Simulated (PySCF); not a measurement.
## How the method moves the HOMO and LUMO of 1-pentyne

1-pentyne, C5H8.
Geometry (PBE0-D3(BJ)/def2-SVP, Å), atoms numbered from 1 in this order:
```
atom  x, y, z in Å
C1     3.0153    0.0060   -0.3742
C2     1.8298   -0.2357   -0.4290
C3     0.3984   -0.5039   -0.4759
C4    -0.4294    0.4262    0.4153
C5    -1.9167    0.1250    0.3459
H6     4.0670    0.2180   -0.3277
H7     0.0515   -0.4211   -1.5212
H8     0.2197   -1.5538   -0.1831
H9    -0.0697    0.3367    1.4534
H10   -0.2365    1.4694    0.1162
H11   -2.1333   -0.9063    0.6679
H12   -2.4930    0.8027    0.9929
H13   -2.3021    0.2373   -0.6803
```

Basis pcSseg-2 throughout (PySCF), one geometry. The structure is a single PBE0-D3(BJ)/def2-SVP conformer in the gas phase; no vibrational or solvent corrections.

How do the orbital energies, the gap and the dipole change with the method?

```csv
method,kind,HOMO (eV),LUMO (eV),gap (eV),μ (D),SCF cycles
BLYP,GGA,-6.27,-0.19,6.08,0.92,15
B97-D,GGA,-6.36,-0.08,6.28,0.93,14
OPBE,GGA,-6.37,-0.10,6.28,0.97,14
KT2,GGA,-6.41,-0.21,6.20,0.93,15
PBE,GGA,-6.42,-0.22,6.20,0.94,14
KT3,GGA,-6.42,-0.35,6.07,0.92,14
BP86,GGA,-6.50,-0.14,6.36,0.95,15
LDA,LDA,-6.57,-0.36,6.21,0.97,14
B97-2,global hybrid,-7.36,0.56,7.93,0.92,12
B3LYP,global hybrid,-7.40,0.24,7.64,0.90,14
PBE0,global hybrid,-7.63,0.53,8.16,0.92,14
mPW1PW91,global hybrid,-7.64,0.52,8.16,0.92,14
BHandHLYP,global hybrid,-8.70,1.05,9.76,0.88,12
CAM-B3LYP,range-separated hybrid,-9.01,1.21,10.22,0.89,12
wB97X-D,range-separated hybrid,-9.51,2.23,11.74,0.91,13
HF,Hartree–Fock,-10.35,2.65,12.99,0.87,11
LC-wPBE,range-separated hybrid,-10.44,2.36,12.79,0.88,12
```

The HOMO spans 4.17 eV, from BLYP down to LC-wPBE, and the gap runs from 6.07 eV (KT3) to 12.99 eV (HF). Over the methods BLYP (0 %), B97-D (0 %), OPBE (0 %), KT2 (0 %), PBE (0 %), KT3 (0 %), BP86 (0 %), LDA (0 %), B97-2 (21 %), B3LYP (20 %), PBE0 (25 %), mPW1PW91 (25 %), BHandHLYP (50 %), HF (100 %), a straight line through the gap against the share of exact exchange rises by 0.69 eV for each 10 % (correlation coefficient 0.998). The dipole ranges from 0.87 D (HF) to 0.97 D (LDA). This basis has no diffuse functions.

Timing: 16 timed runs behind this (inputs of 13 atoms) took 18 to 49 s of wall time each (median 37 s), on one thread of Intel Xeon 6975P-C (where recorded). Among them: HF/pcSseg-2 NMR shielding, 18 s; wB97X-D/pcSseg-2 NMR shielding, 31 s; B3LYP/pcSseg-2 NMR shielding, 34 s; LDA/pcSseg-2 NMR shielding, 38 s; OPBE/pcSseg-2 NMR shielding, 46 s; KT2/pcSseg-2 NMR shielding, 49 s. This isn't a like-for-like benchmark. Some hosts were shared with other jobs, which can slow a run.
